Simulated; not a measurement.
## Lattice constants (Å) in related cells

A. Si (diamond, Fd-3m)
B. NiSi2 (Fm-3m)

Plane-wave PAW calculations with the program, its default PAW set. Each column's cells are at rest at that level. No structure search was made; lower ones may exist. Distinct lengths of the conventional cell; for sheets those of the run's cell.

| cell | PBE | r2SCAN (own geometry) |
|---|---|---|
| A | 5.470 | 5.444 |
| B | 5.444 | 5.384 |

With PBE the first length of A exceeds that of B by 0.026 Å. With r2SCAN (own geometry) the first length of A exceeds that of B by 0.06 Å.
